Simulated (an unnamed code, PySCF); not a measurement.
Stretching the C1–H3 bond in C2H6 (SMILES CC) (multiplicity 1 held, fragments rigid). Energies count from the point at 1.092 Å.
Geometry at that point (charge 0, multiplicity 1):
```
atom    x (Å)    y (Å)    z (Å)
----  -------  -------  -------
C     -0.7587   0.0812  -0.0131
C      0.7587  -0.0812   0.0131
H     -1.2187  -0.6010  -0.7308
H     -1.0444   1.0969  -0.2942
H     -1.1970  -0.1254   0.9654
H      1.0444  -1.0969   0.2942
H      1.2187   0.6010   0.7308
H      1.1970   0.1254  -0.9654
```

Restricted levels (R-, RO-) in cc, def2 and unpolarised 6-31G sets keep to the state of the molecule at rest. Active spaces are followed from a long bond inwards. Curves can end on different states.

Frozen-core correlation. Rows in 3-21G, 6-31G* carry no dispersion term and start afresh at each structure (6-31G* with six Cartesian d functions). MP2/6-31G* freezes PySCF's default core.

Programs: unnamed code (Gaussian basis) for Hartree–Fock, density functionals and correlated methods; PySCF for 3-21G rows, 6-31G* rows.

Energies in eV.

| R (Å) | R-HF/3-21G | R-PBE/cc-pVTZ | R-MP2/6-31G* | R-CCSD(T)/cc-pVTZ | FIC-MRCISD+Q on CASSCF(2,2)/cc-pVTZ |
|---|---|---|---|---|---|
| 0.873 | 1.25 | 1.28 | 1.32 | 1.24 | … |
| 0.983 | 0.23 | 0.27 | 0.26 | 0.24 | 0.24 |
| 1.092 | 0.00 | 0.00 | 0.00 | 0.00 | 0.00 |
| 1.201 | 0.20 | 0.13 | 0.16 | 0.16 | 0.16 |
| 1.310 | 0.61 | 0.47 | 0.55 | 0.53 | 0.53 |
| 1.474 | 1.40 | 1.15 | 1.31 | 1.24 | 1.24 |
| 1.638 | 2.26 | 1.87 | 2.11 | 1.97 | … |
| 1.911 | 3.66 | 2.96 | 3.33 | 3.05 | 3.05 |
| 2.184 | 4.90 | 3.85 | 4.34 | 3.84 | 3.83 |
| 2.511 | 6.17 | 4.66 | 5.26 | 4.39 | 4.42 |
| 2.948 | 7.49 | 5.38 | 6.01 | 4.55 | 4.78 |
| 3.494 | 8.69 | 5.91 | 6.30 | 4.25 | 4.91 |

What belongs in the gaps?


- 0.873, FIC-MRCISD+Q on CASSCF(2,2)/cc-pVTZ: 1.23
- 1.638, FIC-MRCISD+Q on CASSCF(2,2)/cc-pVTZ: 1.98

Doubts at one or more of the structures used: a restricted determinant that unrestricted orbitals would lower (R-HF/3-21G, R-PBE/cc-pVTZ, R-MP2/6-31G*, R-CCSD(T)/cc-pVTZ); other coupled-cluster roots lie near (R-CCSD(T)/cc-pVTZ); T1 above 0.05 (R-CCSD(T)/cc-pVTZ).

The unnamed code is an electronic-structure program.
